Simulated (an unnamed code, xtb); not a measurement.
**Ligand exchange: C4H9F + SiH2(CH3)F → C3H6F2 + SiH2(CH3)2**

Species: C4H9F `CC(C)CF`, singlet; SiH2(CH3)F, singlet; C3H6F2 `CC(F)CF`, singlet; SiH2(CH3)2 (dimethylsilane), singlet. The partners trade CH3 for F: C–CH3 and Si–F bonds give way to C–F and Si–CH3.

Shapes, held fixed at every level: PBE0-D4/def2-TZVP. Flexible molecules stand in one conformer, not always the lowest. Programs: unnamed code, xtb 6.7.1. The zero-point and thermal change to 298 K, harmonic and unscaled (PBE0-D4/def2-TZVP), is -4.6 kJ/mol.

Q: Estimate ΔH(298 K) of this reaction.

A: The highest level, CCSD(T)/CBS estimate, gives ΔH(298 K) = +169.9 kJ/mol; the levels span +150.3 to +246.9. GFN1-xTB strays far from the other rows. The column of differences is taken from that level and isn't an error. No measured value is set beside it here. The CBS estimate extrapolates MP2 from def2-TZVPP and def2-QZVPP and adds CCSD(T) − MP2 in the triple-zeta set, cores frozen. Core time is wall time times threads, on shared x86 and Arm servers, and rough.

| level | kind | ΔH(298 K) (kJ/mol) | less CCSD(T)/CBS estimate | core time (sum over the molecules) |
| --- | --- | --- | --- | --- |
| GFN1-xTB | semi-empirical | +246.9 | +77.0 | – |
| HF/def2-SVP | Hartree–Fock | +153.7 | -16.2 | – |
| SPW92/def2-TZVPP | LDA | +150.3 | -19.6 | 13 s |
| BHLYP-D4/def2-TZVPP | global hybrid | +165.1 | -4.8 | 26 s |
| PBE0-D4/def2-TZVPP | global hybrid | +154.0 | -15.9 | 25 s |
| r2SCAN0-D4/def2-TZVPP | global hybrid | +161.2 | -8.7 | 40 s |
| CCSD/def2-TZVPP | coupled cluster or CI | +168.2 | -1.7 | – |
| CCSD(T)/CBS estimate | coupled cluster or CI | +169.9 | 0.0 | 21 min |

49 of the runs behind this took 1 to 4 threads of various AMD EPYC, Arm Neoverse and Intel Xeon processors (where recorded), plus one NVIDIA H100 GPU for one of the runs. Some hosts and some GPUs were shared with other jobs. The unnamed code was a development build.
